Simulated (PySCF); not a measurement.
**[NH4]+ (ammonium): HF/aug-cc-pVTZ**

What is the vertical singlet–triplet gap of [NH4]+ (ammonium) at HF/aug-cc-pVTZ? Input form: a Python script.

The results are computed with PySCF 2.14.0.

## Step 1: The molecule

[NH4]+: 5 atoms, total charge +1, spin state singlet. As SMILES, `[NH4+]`. Geometry: relaxed at PBE0-D4/def2-TZVP.

Bond lengths: N1–H2 1.024 Å, N1–H3 1.024 Å, N1–H4 1.024 Å, N1–H5 1.024 Å. Angles: H2–N1–H3 109.5°, H2–N1–H4 109.5°, H2–N1–H5 109.5°, H3–N1–H4 109.5°, H3–N1–H5 109.5°, H4–N1–H5 109.5°.

## Step 2: The energy at HF/aug-cc-pVTZ

Contents of geometry.xyz:

```xyz
5

N      0.000010     0.000010     0.000000
H      0.453330    -0.447860     0.801010
H     -0.972430     0.216180     0.235210
H      0.023940    -0.633460    -0.803650
H      0.495160     0.865130    -0.232580
```

Contents of calc.py:

```python
from pyscf import gto, scf

mol = gto.M(
    atom='geometry.xyz',
    charge=1,
    max_memory=1860,
    verbose=4,
    spin=0,
    basis='aug-cc-pvtz',
)

mf = scf.RHF(mol)
mf.conv_tol = 1e-10
mf.kernel()
if not mf.converged:
    mf = mf.newton().run(mf.mo_coeff, mf.mo_occ)

e_tot = mf.e_tot
print('E = %.10f Eh' % e_tot)
```

Launch:

```
$ OMP_NUM_THREADS=1 python calc.py
```

Log:

```text
PySCF version 2.14.0

[INPUT] num. atoms = 5
[INPUT] num. electrons = 10
[INPUT] charge = 1
[INPUT] spin (= nelec alpha-beta = 2S) = 0
[INPUT] symmetry False subgroup None
[INPUT] Mole.unit = angstrom
[INPUT] Symbol           X                Y                Z      unit          X                Y                Z       unit  Magmom
[INPUT]  1 N      0.000010000000   0.000010000000   0.000000000000 AA    0.000018897261   0.000018897261   0.000000000000 Bohr   0.0
[INPUT]  2 H      0.453330000000  -0.447860000000   0.801010000000 AA    0.856669544049  -0.846332742148   1.513689523038 Bohr   0.0
[INPUT]  3 H     -0.972430000000   0.216180000000   0.235210000000 AA   -1.837626375311   0.408520993608   0.444482481759 Bohr   0.0
[INPUT]  4 H      0.023940000000  -0.633460000000  -0.803650000000 AA    0.045240043422  -1.197065910867  -1.518678400007 Bohr   0.0
[INPUT]  5 H      0.495160000000   0.865130000000  -0.232580000000 AA    0.935716787840   1.634858762145  -0.439512502051 Bohr   0.0

nuclear repulsion = 16.375270085821
number of shells = 49
number of NR pGTOs = 158
number of NR cGTOs = 138
basis = aug-cc-pvtz
ecp = {}

******** <class 'pyscf.scf.hf.RHF'> ********
method = RHF
initial guess = minao
damping factor = 0
level_shift factor = 0
DIIS = <class 'pyscf.scf.diis.CDIIS'>
diis_start_cycle = 1
diis_space = 8
diis_damp = 0
SCF conv_tol = 1e-10
SCF conv_tol_grad = None
SCF max_cycles = 50
direct_scf = True
direct_scf_tol = 1e-13
Set gradient conv threshold to 1e-05
Initial guess from minao.
init E= -56.8022001549787
  HOMO = -0.604679310373967  LUMO = 0.0116520789089023  gap/eV = 16.77123
cycle= 1 E= -56.5272317417809  delta_E= 0.275  |g|= 0.346  |ddm|= 0.918
  HOMO = -1.06913662112826  LUMO = -0.159909838038779  gap/eV = 24.74132
cycle= 2 E= -56.5587210624825  delta_E= -0.0315  |g|= 0.176  |ddm|= 0.223
  HOMO = -1.00105463707935  LUMO = -0.148949408409411  gap/eV = 23.18696
cycle= 3 E= -56.5639850152741  delta_E= -0.00526  |g|= 0.0249  |ddm|= 0.0812
  HOMO = -0.998134345277937  LUMO = -0.147082163751303  gap/eV = 23.15831
cycle= 4 E= -56.5642153934698  delta_E= -0.00023  |g|= 0.00444  |ddm|= 0.0238
  HOMO = -0.999024196499015  LUMO = -0.147138090615108  gap/eV = 23.18100
cycle= 5 E= -56.5642225663447  delta_E= -7.17e-06  |g|= 0.000553  |ddm|= 0.00344
  HOMO = -0.999091427599236  LUMO = -0.147142808159668  gap/eV = 23.18270
cycle= 6 E= -56.5642227331745  delta_E= -1.67e-07  |g|= 5.72e-05  |ddm|= 0.000383
  HOMO = -0.999102783794658  LUMO = -0.147146817585437  gap/eV = 23.18290
cycle= 7 E= -56.5642227345024  delta_E= -1.33e-09  |g|= 4.02e-06  |ddm|= 8.78e-05
  HOMO = -0.999102814723481  LUMO = -0.147147053790952  gap/eV = 23.18290
cycle= 8 E= -56.5642227345083  delta_E= -5.91e-12  |g|= 3.2e-07  |ddm|= 4.1e-06
  HOMO = -0.999102751137177  LUMO = -0.147147045491103  gap/eV = 23.18290
Extra cycle  E= -56.564222734508  delta_E= 3.27e-13  |g|= 8.13e-08  |ddm|= 6.67e-07
converged SCF energy = -56.564222734508
E = -56.5642227345 Eh
```

Run time: 3.9 s. Hardware: 1 thread of Arm Neoverse V1, shared host; peak memory 0.45 GiB.

## Step 3: The triplet, same level

Contents of run.py:

```python
from pyscf import gto

system = gto.Mole()
system.atom = '''
N        0.000010       0.000010       0.000000
H        0.453330      -0.447860       0.801010
H       -0.972430       0.216180       0.235210
H        0.023940      -0.633460      -0.803650
H        0.495160       0.865130      -0.232580
'''
system.basis = 'aug-cc-pvtz'
system.spin = 2
system.max_memory = 1860
system.charge = 1
system.verbose = 4
system.build()

mf = system.UHF()
mf.conv_tol = 1e-10
mf.kernel()
if not mf.converged:
    mf = mf.newton().run(mf.mo_coeff, mf.mo_occ)

e_final = mf.e_tot
print('E(%s) = %.9f' % ('HF', e_final))
```

Launch:

```
$ OMP_NUM_THREADS=1 python run.py
```

Log:

```text
PySCF version 2.14.0

[INPUT] num. atoms = 5
[INPUT] num. electrons = 10
[INPUT] charge = 1
[INPUT] spin (= nelec alpha-beta = 2S) = 2
[INPUT] symmetry False subgroup None
[INPUT] Mole.unit = angstrom
[INPUT] Symbol           X                Y                Z      unit          X                Y                Z       unit  Magmom
[INPUT]  1 N      0.000010000000   0.000010000000   0.000000000000 AA    0.000018897261   0.000018897261   0.000000000000 Bohr   0.0
[INPUT]  2 H      0.453330000000  -0.447860000000   0.801010000000 AA    0.856669544049  -0.846332742148   1.513689523038 Bohr   0.0
[INPUT]  3 H     -0.972430000000   0.216180000000   0.235210000000 AA   -1.837626375311   0.408520993608   0.444482481759 Bohr   0.0
[INPUT]  4 H      0.023940000000  -0.633460000000  -0.803650000000 AA    0.045240043422  -1.197065910867  -1.518678400007 Bohr   0.0
[INPUT]  5 H      0.495160000000   0.865130000000  -0.232580000000 AA    0.935716787840   1.634858762145  -0.439512502051 Bohr   0.0

nuclear repulsion = 16.375270085821
number of shells = 49
number of NR pGTOs = 158
number of NR cGTOs = 138
basis = aug-cc-pvtz
ecp = {}

******** <class 'pyscf.scf.uhf.UHF'> ********
method = UHF
initial guess = minao
damping factor = 0
level_shift factor = 0
DIIS = <class 'pyscf.scf.diis.CDIIS'>
diis_start_cycle = 1
diis_space = 8
diis_damp = 0
SCF conv_tol = 1e-10
SCF conv_tol_grad = None
SCF max_cycles = 50
direct_scf = True
direct_scf_tol = 1e-13
number electrons alpha = 6  beta = 4
Set gradient conv threshold to 1e-05
init E= -56.8022001549792
[... the frontier-level lines of each cycle are left out ...]



cycle= 1 E= -55.8105330564086  delta_E= 0.992  |g|= 0.527  |ddm|= 8.71


cycle= 2 E= -56.0086358162749  delta_E= -0.198  |g|= 0.274  |ddm|=  8.4


cycle= 3 E= -56.0371846790756  delta_E= -0.0285  |g|= 0.0358  |ddm|= 0.375


cycle= 4 E= -56.0397807964225  delta_E= -0.0026  |g|= 0.013  |ddm|= 0.259


cycle= 5 E= -56.0403809141205  delta_E= -0.0006  |g|= 0.00796  |ddm|= 0.0692


cycle= 6 E= -56.0406907995208  delta_E= -0.00031  |g|= 0.00711  |ddm|= 0.0348


cycle= 7 E= -56.0410550646084  delta_E= -0.000364  |g|= 0.00678  |ddm|= 0.0328


cycle= 8 E= -56.0415103443046  delta_E= -0.000455  |g|= 0.0066  |ddm|= 0.0349


cycle= 9 E= -56.0417564714474  delta_E= -0.000246  |g|= 0.00661  |ddm|= 0.0169


cycle= 10 E= -56.0416913353433  delta_E= 6.51e-05  |g|= 0.00657  |ddm|= 0.00485


cycle= 11 E= -56.041602683131  delta_E= 8.87e-05  |g|= 0.00623  |ddm|= 0.0176


cycle= 12 E= -56.0418685097666  delta_E= -0.000266  |g|= 0.00491  |ddm|= 0.0437


cycle= 13 E= -56.0422427572742  delta_E= -0.000374  |g|= 0.00335  |ddm|= 0.0433


cycle= 14 E= -56.0423396919283  delta_E= -9.69e-05  |g|= 0.0023  |ddm|= 0.0138


cycle= 15 E= -56.0424285269708  delta_E= -8.88e-05  |g|= 0.00106  |ddm|= 0.0249


cycle= 16 E= -56.0424380841052  delta_E= -9.56e-06  |g|= 0.000531  |ddm|= 0.00841


cycle= 17 E= -56.0424391852966  delta_E= -1.1e-06  |g|= 0.000316  |ddm|= 0.00193


cycle= 18 E= -56.0424395388673  delta_E= -3.54e-07  |g|= 0.000228  |ddm|= 0.000988


cycle= 19 E= -56.0424397476521  delta_E= -2.09e-07  |g|= 0.000133  |ddm|= 0.001


cycle= 20 E= -56.0424398262235  delta_E= -7.86e-08  |g|= 7.58e-05  |ddm|= 0.000821


cycle= 21 E= -56.0424398369445  delta_E= -1.07e-08  |g|= 1.87e-05  |ddm|= 0.00026


cycle= 22 E= -56.0424398383531  delta_E= -1.41e-09  |g|= 1.16e-05  |ddm|= 0.000109


cycle= 23 E= -56.0424398390052  delta_E= -6.52e-10  |g|= 6.73e-06  |ddm|= 8e-05


cycle= 24 E= -56.0424398392652  delta_E= -2.6e-10  |g|= 4.24e-06  |ddm|= 5.85e-05


cycle= 25 E= -56.0424398393308  delta_E= -6.55e-11  |g|= 3.6e-06  |ddm|= 1.31e-05


Extra cycle  E= -56.0424398393666  delta_E= -3.58e-11  |g|= 3.42e-06  |ddm|= 3.25e-06
converged SCF energy = -56.0424398393666  <S^2> = 2.0086111  2S+1 = 3.0057353
E(HF) = -56.042439839
```

It took 15 s on 1 thread of Arm Neoverse V1, shared host; peak memory 0.47 GiB.

## Step 4: What came out

At HF/aug-cc-pVTZ:

| quantity | value |
| --- | --- |
| singlet: total energy | -56.56422 Eh |
| singlet: HOMO energy | -27.19 eV |
| singlet: LUMO energy | -4.00 eV |
| singlet: HOMO–LUMO gap | 23.18 eV |
| triplet: total energy | -56.04244 Eh |
| triplet: HOMO energy (highest over α and β) | -11.39 eV |
| triplet: ⟨S²⟩ | 2.009 |
| vertical energy of the triplet above the singlet | 14.198 eV |

In words: At this shape the triplet lies 14.20 eV (327 kcal/mol) above the singlet.
